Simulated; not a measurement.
The volume per atom in a series of structures.

Cell A: H4C5 (P2₁/c), 36 atoms in the cell, k-point mesh 6×5×5 on the run's own vectors.
```xyz
36
Lattice="0.0000 -5.9014 0.0000 -7.8666 0.0000 0.0117 3.3529 0.0000 -7.3313" Properties=species:S:1:pos:R:3 pbc="T T T"
C     -1.1219    -4.7652    -1.9667
C     -1.7751    -0.1090    -1.8014
C     -1.3891    -0.9709    -0.7970
C      3.0232    -0.6313    -7.2484
C     -4.4194    -1.4991    -6.1979
C     -3.3917    -1.1362    -5.3529
C     -2.7386    -5.7924    -5.5183
C     -3.1246    -4.9305    -6.5227
C     -7.5368    -5.2701    -0.0713
C     -0.0943    -4.4023    -1.1218
H     -1.4285    -4.0909    -2.7671
H     -2.5876    -0.3908    -2.4710
H     -1.8859    -1.9318    -0.6662
H     -4.9235    -2.4567    -6.0738
H     -3.0851    -1.8105    -4.5525
H     -1.9260    -5.5106    -4.8486
H     -2.6277    -3.9696    -6.6534
H      0.4099    -3.4447    -1.2459
C     -5.0682    -1.8145    -1.6872
C     -4.4150    -3.0597    -1.8526
C     -4.8010    -3.9216    -2.8570
C     -5.8603    -3.5820    -3.7369
C      1.5822    -4.4498    -4.7874
C      0.5546    -4.0869    -5.6324
C     -0.0986    -2.8417    -5.4670
C      0.2874    -1.9798    -4.4626
C      1.3467    -2.3194    -3.5827
C     -6.0958    -1.4516    -2.5322
H     -4.7616    -1.1402    -0.8869
H     -3.6025    -3.3415    -1.1830
H     -4.3042    -4.8825    -2.9878
H      2.0863    -5.4073    -4.9115
H      0.2479    -4.7612    -6.4328
H     -0.9111    -2.5599    -6.1367
H     -0.2095    -1.0189    -4.3319
H     -6.6000    -0.4940    -2.4081
```

Cell B: H4C5 (P-1), 18 atoms in the cell; this is a structure built by hand that this text hasn't matched to a measured one, k-point mesh 7×7×5 on the run's own vectors.
```yaml
crystal:
  lattice:
    - [4.57309, -0.12548, 0.14368]
    - [1.01381, 5.79207, 0.33340]
    - [0.34273, 2.40446, 6.75524]
  atoms:
    - { symbol: C, position: [0.25874, 0.81516, 0.33742] }
    - { symbol: C, position: [0.32605, 0.06185, 0.24284] }
    - { symbol: C, position: [0.21640, 0.21311, 0.05434] }
    - { symbol: C, position: [0.03355, 0.12527, 0.95225] }
    - { symbol: C, position: [0.91619, 0.27667, 0.75831] }
    - { symbol: C, position: [0.74126, 0.18484, 0.66258] }
    - { symbol: C, position: [0.67395, 0.93815, 0.75716] }
    - { symbol: C, position: [0.78360, 0.78689, 0.94566] }
    - { symbol: C, position: [0.96645, 0.87473, 0.04775] }
    - { symbol: C, position: [0.08381, 0.72333, 0.24169] }
    - { symbol: H, position: [0.34878, 0.69632, 0.48599] }
    - { symbol: H, position: [0.46979, 0.13052, 0.31817] }
    - { symbol: H, position: [0.27048, 0.40252, 0.98010] }
    - { symbol: H, position: [0.96569, 0.46775, 0.68674] }
    - { symbol: H, position: [0.65122, 0.30368, 0.51401] }
    - { symbol: H, position: [0.53021, 0.86948, 0.68183] }
    - { symbol: H, position: [0.72952, 0.59748, 0.01990] }
    - { symbol: H, position: [0.03431, 0.53225, 0.31326] }
```

Cell C: H4C5 (Cmce), 36 atoms in the cell; this is a structure built by hand that this text hasn't matched to a measured one, k-point mesh 6×6×3 on the run's own vectors.
```xyz
36
Lattice="4.8301 -3.3029 0.0000 -4.8301 -3.3029 0.0000 0.0000 0.0000 -11.4191" Properties=species:S:1:pos:R:3 pbc="T T T"
C     -0.7074    -1.4329    -9.4541
C      0.7074    -1.4329    -9.4541
C     -3.4255    -4.0287   -10.4102
C     -4.1120    -3.3029     0.0000
C     -3.4255    -2.5770    -1.0089
C      0.7074    -5.1728    -1.9650
C     -0.7074    -5.1728    -1.9650
C      3.4255    -2.5770    -1.0089
C      4.1120    -3.3029     0.0000
C      3.4255    -4.0287   -10.4102
H     -1.2351    -2.0010    -8.6891
H      1.2351    -2.0010    -8.6891
H     -2.3351    -4.0182   -10.4097
H     -2.3351    -2.5875    -1.0094
H      1.2351    -4.6047    -2.7300
H     -1.2351    -4.6047    -2.7300
H      2.3351    -2.5875    -1.0094
H      2.3351    -4.0182   -10.4097
C      0.7074    -4.7358    -7.6745
C     -0.7074    -4.7358    -7.6745
C     -1.4046    -4.0287    -6.7185
C     -0.7181    -3.3029    -5.7095
C     -1.4046    -2.5770    -4.7006
C     -0.7074    -1.8699    -3.7446
C      0.7074    -1.8699    -3.7446
C      1.4046    -2.5770    -4.7006
C      0.7181    -3.3029    -5.7095
C      1.4046    -4.0287    -6.7185
H      1.2351    -5.3038    -8.4395
H     -1.2351    -5.3038    -8.4395
H     -2.4950    -4.0182    -6.7189
H     -2.4950    -2.5875    -4.7001
H     -1.2351    -1.3019    -2.9796
H      1.2351    -1.3019    -2.9796
H      2.4950    -2.5875    -4.7001
H      2.4950    -4.0182    -6.7189
```

Computed with an electronic-structure code (plane waves, PAW), the program's default PAW set. Each column's cells are at rest at that level. Cells are local rest points, mostly with their start's symmetry. Larger cells are relaxed from a start prepared with the learned potential CHGNet, on a coarser mesh till forces fall under 0.03 eV/Å, which some starts already meet. The meshes named are those of the closing points.

Values (Å³):

```json
[
 {"cell": "A", "PBE+D3(BJ)": "9.45", "r2SCAN+D4 (own geometry)": "9.27"},
 {"cell": "B", "PBE+D3(BJ)": "9.79", "r2SCAN+D4 (own geometry)": "9.61"},
 {"cell": "C", "PBE+D3(BJ)": "10.12", "r2SCAN+D4 (own geometry)": "9.95"}
]
```

With PBE+D3(BJ) the value is lowest for A and highest for C. With r2SCAN+D4 (own geometry) the value is lowest for A and highest for C.

The program is a code for electronic structure.
